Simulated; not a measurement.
in.yaml

```yaml
crystal:
  periodic: [false, false, false]
  atoms:
    - {symbol: Zr, position_ang: [0.000000, 0.000000, 0.000000]}
    - {symbol: H, position_ang: [1.062984, 1.066304, 1.064342]}
    - {symbol: H, position_ang: [-1.066778, -1.062111, 1.064739]}
    - {symbol: H, position_ang: [-1.062307, 1.062780, -1.068534]}
    - {symbol: H, position_ang: [1.066101, -1.066973, -1.060547]}
basis:
  gaussian: {orbitals: def2-SVP}
magnetization: {spin_polarized: false, initial_magnetization: 2}
correlation: {method: ccsd_t, frozen_orbitals: {Zr: 9}}
accuracy: high
output: {forces: true}
```

```sh
$ dft run in.yaml --threads 1 --pin off --events-out ev --progress --plain --max-ram 2393MiB
```

(1) How does this run end?

Answers

(1) Refused. The input was made wrong on purpose (wrong frozen-orbital counts), so the run isn't a sound calculation of what was asked.
```
Error: "frozen_orbitals" has no count for H
```

Timing: the CCSD(T)/def2-SVP run behind this (5 atoms in its input) lasted 0.03 s of wall time on one thread of Arm Neoverse V1. The host was shared with other jobs. The program was a development build.
